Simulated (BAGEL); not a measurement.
# C2H3O2S+ (SMILES CS(=O)C#[O+]): B3LYP/cc-pVDZ (density fitting with qzvpp-jkfit)

What is the energy change on altering one bond length of C2H3O2S+ at B3LYP/cc-pVDZ (density fitting with qzvpp-jkfit)? 

The results are computed with BAGEL 1.2.2.

## 1. The structure to begin with

C2H3O2S+: 8 atoms, total charge +1, spin state singlet. As SMILES, `CS(=O)C#[O+]`. The coordinates come from a GFN2-xTB relaxation.

Bond lengths: C1–S2 1.809 Å, S2–O3 1.427 Å, S2–C4 2.032 Å, C4–O5 1.113 Å, C1–H6 1.086 Å, C1–H7 1.087 Å, C1–H8 1.091 Å. Angles: C1–S2–O3 107.4°, C1–S2–C4 92.5°, O3–S2–C4 92.7°, S2–C4–O5 147.2°, S2–C1–H6 110.5°, S2–C1–H7 112.2°, S2–C1–H8 106.3°, H6–C1–H7 111.3°, H6–C1–H8 108.3°, H7–C1–H8 108.0°.

## 2. A single-point energy at B3LYP/cc-pVDZ (density fitting with qzvpp-jkfit)

Input file job.json:

```json
{ "bagel": [

{
  "title": "molecule",
  "basis": "cc-pvdz.json",
  "df_basis": "qzvpp-jkfit",
  "angstrom": true,
  "geometry": [
    { "atom": "C", "xyz": [   -0.696060,   -0.369310,    0.760390 ] },
    { "atom": "S", "xyz": [   -0.022100,    1.122190,   -0.009120 ] },
    { "atom": "O", "xyz": [    1.322010,    1.267010,    0.446190 ] },
    { "atom": "C", "xyz": [    0.549010,    0.109870,   -1.675610 ] },
    { "atom": "O", "xyz": [    1.381650,   -0.178210,   -2.355810 ] },
    { "atom": "H", "xyz": [   -1.541950,   -0.742470,    0.191410 ] },
    { "atom": "H", "xyz": [    0.059710,   -1.138280,    0.895350 ] },
    { "atom": "H", "xyz": [   -1.052280,   -0.070780,    1.747190 ] }
  ]
},
{
  "title": "ks",
  "xc_func": "b3lyp",
  "charge": 1
},
{
  "title": "print",
  "file": "orbitals.molden",
  "orbitals": true
}

]}
```

The basis set cc-pVDZ is read from a file made from the Basis Set Exchange's data (not shown).

On the command line:

```bash
$ BAGEL_NUM_THREADS=1 BAGEL job.json > job.out
```

What it wrote:

```text
* using 1 threads per process

  ===============================================================
  ===============================================================

  *** Geometry ***

  { "atom" : "C", "xyz" : [     -1.315363,     -0.697895,      1.436929 ] },
  { "atom" : "S", "xyz" : [     -0.041763,      2.120632,     -0.017234 ] },
  { "atom" : "O", "xyz" : [      2.498237,      2.394302,      0.843177 ] },
  { "atom" : "C", "xyz" : [      1.037479,      0.207624,     -3.166444 ] },
  { "atom" : "O", "xyz" : [      2.610940,     -0.336768,     -4.451836 ] },
  { "atom" : "H", "xyz" : [     -2.913863,     -1.403065,      0.361712 ] },
  { "atom" : "H", "xyz" : [      0.112836,     -2.151037,      1.691966 ] },
  { "atom" : "H", "xyz" : [     -1.988521,     -0.133755,      3.301711 ] },

  Number of auxiliary basis functions:      486

  Since a DF basis is specified, we compute 2- and 3-index integrals:
    o Being stored without compression. Storage requirement is 0.031 GB

  Number of basis functions:       89
  Number of electrons      :       47

    * METHOD: MOLECULE                             0.19

  *** Kohn-Sham DFT ***

    * Removing 15255 points whose weight is below 1.00e-10
    * Grid points: 103993

  === Nuclear Repulsion ===
   220.3726913305

       - DIIS with orbital gradients will be used.

  === KS iteration (b3lyp / cc-pvdz.json) ===
      0       -580.50239932          0.14367050           0.32
      1       -578.58888685          0.13872447           0.32
      2       -527.58653194          0.24423920           0.31
      3       -585.94070127          0.17600291           0.32
      4       -616.65776054          0.09980260           0.32
      5       -607.20345832          0.10504059           0.31
      6       -619.76628263          0.07176177           0.31
      7       -617.77048033          0.10357295           0.31
      8       -625.47427816          0.03405389           0.31
      9       -624.97284672          0.04746211           0.31
     10       -626.23517856          0.00640716           0.31
     11       -626.26410117          0.00411872           0.31
     12       -626.27390606          0.00150446           0.31
     13       -626.27537496          0.00071097           0.31
     14       -626.27564862          0.00034552           0.31
     15       -626.27572950          0.00004485           0.30
     16       -626.27573090          0.00001098           0.30
     17       -626.27573098          0.00000205           0.31
     18       -626.27573098          0.00000178           0.31
     19       -626.27573098          0.00000072           0.31
     20       -626.27573098          0.00000035           0.31
     21       -626.27573098          0.00000009           0.31
     22       -626.27573098          0.00000008           0.32
     23       -626.27573098          0.00000003           0.31
     24       -626.27573098          0.00000000           0.32
    * SCF iteration converged.

    * Permanent dipole moment:
           (    1.253019,     0.513114,     0.060287) a.u.

    * METHOD: KS                                   8.40

    * METHOD: PRINT                                0.01

  ===============================================================
```

It took 9 s on 1 thread of AMD EPYC 9R45 (Zen 5), shared host; peak memory 0.44 GiB.

## 3. The distorted shape

Input file calc.json:

```json
{ "bagel": [

{
  "title": "molecule",
  "basis": "cc-pvdz.json",
  "df_basis": "qzvpp-jkfit",
  "angstrom": true,
  "geometry": [
    { "atom": "C", "xyz": [   -1.362136,   -0.138858,    1.304521 ] },
    { "atom": "S", "xyz": [   -0.688176,    1.352642,    0.535011 ] },
    { "atom": "O", "xyz": [    0.655934,    1.497462,    0.990321 ] },
    { "atom": "C", "xyz": [   -0.117066,    0.340322,   -1.131479 ] },
    { "atom": "O", "xyz": [    1.381650,   -0.178210,   -2.355810 ] },
    { "atom": "H", "xyz": [   -2.208026,   -0.512018,    0.735541 ] },
    { "atom": "H", "xyz": [   -0.606366,   -0.907828,    1.439481 ] },
    { "atom": "H", "xyz": [   -1.718356,    0.159672,    2.291321 ] }
  ]
},
{ "title": "ks", "xc_func": "b3lyp", "charge": 1 },
{ "title": "print", "file": "orbitals.molden", "orbitals": true }

]}
```

The basis set cc-pVDZ is read from a file made from the Basis Set Exchange's data (not shown).

On the command line:

```bash
$ BAGEL_NUM_THREADS=1 BAGEL calc.json > calc.out
```

What it wrote:

```text
* using 1 threads per process

  ===============================================================
  ===============================================================

  *** Geometry ***

  { "atom" : "C", "xyz" : [     -2.574064,     -0.262404,      2.465187 ] },
  { "atom" : "S", "xyz" : [     -1.300464,      2.556123,      1.011024 ] },
  { "atom" : "O", "xyz" : [      1.239536,      2.829793,      1.871435 ] },
  { "atom" : "C", "xyz" : [     -0.221223,      0.643115,     -2.138185 ] },
  { "atom" : "O", "xyz" : [      2.610940,     -0.336768,     -4.451836 ] },
  { "atom" : "H", "xyz" : [     -4.172564,     -0.967574,      1.389971 ] },
  { "atom" : "H", "xyz" : [     -1.145866,     -1.715546,      2.720225 ] },
  { "atom" : "H", "xyz" : [     -3.247222,      0.301736,      4.329969 ] },

  Number of auxiliary basis functions:      486

  Since a DF basis is specified, we compute 2- and 3-index integrals:
    o Being stored without compression. Storage requirement is 0.031 GB

  Number of basis functions:       89
  Number of electrons      :       47

    * METHOD: MOLECULE                             0.20

  *** Kohn-Sham DFT ***

    * Removing 14292 points whose weight is below 1.00e-10
    * Grid points: 104956

  === Nuclear Repulsion ===
   201.7734884885

       - DIIS with orbital gradients will be used.

  === KS iteration (b3lyp / cc-pvdz.json) ===
      0       -554.65935348          0.11236678           0.34
      1       -343.81648129          0.16791973           0.32
      2       -495.29945591          0.11329148           0.31
      3       -589.44257573          0.13035238           0.31
      4       -619.42689036          0.08099273           0.31
      5       -610.07326457          0.10021576           0.40
      6       -613.64567851          0.10169384           0.31
      7       -605.32722812          0.11744394           0.32
      8       -593.69188094          0.11307248           0.31
      9       -620.86706532          0.07832799           0.31
     10       -620.81174106          0.06016842           0.31
     11       -619.13656775          0.06328996           0.31
     12       -623.28419938          0.03775840           0.30
     13       -625.36643757          0.02384472           0.36
     14       -624.98201450          0.03199346           0.32
     15       -624.90710029          0.03170874           0.32
     16       -625.02200689          0.03037630           0.33
     17       -619.93023629          0.05059969           0.33
     18       -624.50908713          0.03125511           0.34
     19       -624.60136331          0.02963164           0.31
     20       -624.36619863          0.03260385           0.30
     21       -624.46508324          0.03225055           0.31
     22       -625.23100725          0.02749640           0.30
     23       -619.35827510          0.05106351           0.30
     24       -624.42726183          0.03236271           0.31
     25       -624.12456015          0.03156985           0.31
     26       -624.79060329          0.03021801           0.40
[... 29 lines of this table left out ...]
     56       -625.91658599          0.00000218           0.39
     57       -625.91658600          0.00000124           0.32
     58       -625.91658600          0.00000075           0.33
     59       -625.91658600          0.00000039           0.31
     60       -625.91658600          0.00000052           0.31
     61       -625.91658600          0.00000012           0.32
     62       -625.91658600          0.00000010           0.31
     63       -625.91658600          0.00000007           0.30
     64       -625.91658600          0.00000012           0.38
     65       -625.91658600          0.00000002           0.32
     66       -625.91658600          0.00000003           0.31
     67       -625.91658600          0.00000002           0.33
     68       -625.91658600          0.00000001           0.31
    * SCF iteration converged.

    * Permanent dipole moment:
           (    1.687226,     0.254505,    -0.636563) a.u.

    * METHOD: KS                                  22.88

    * METHOD: PRINT                                0.01

  ===============================================================
```

Run time: 23 s. Hardware: 1 thread of AMD EPYC 9R45 (Zen 5), shared host; peak memory 0.45 GiB.

## 4. Summary of results

At B3LYP/cc-pVDZ (density fitting with qzvpp-jkfit):

| quantity | value |
| --- | --- |
| first shape: total energy | -626.27573 Eh |
| first shape: HOMO energy | -14.06 eV |
| first shape: LUMO energy | -9.60 eV |
| first shape: HOMO–LUMO gap | 4.46 eV |
| distorted shape: total energy | -625.91659 Eh |
| distorted shape: HOMO energy | -14.23 eV |
| distorted shape: LUMO energy | -11.65 eV |
| distorted shape: HOMO–LUMO gap | 2.58 eV |
| energy change with the C4–O5 bond stretched from 1.113 to 2.003 Å | 9.773 eV |

What this shows: One bond (distorted shape) is far stretched, which a spin-restricted single reference describes badly; a broken-symmetry solution may lie lower. With the C4–O5 bond stretched from 1.113 to 2.003 Å the energy rises by 9.77 eV (225 kcal/mol). The first shape isn't relaxed at this level, so the change isn't measured from a minimum. A restricted reference can't describe the breaking bond well at this length.
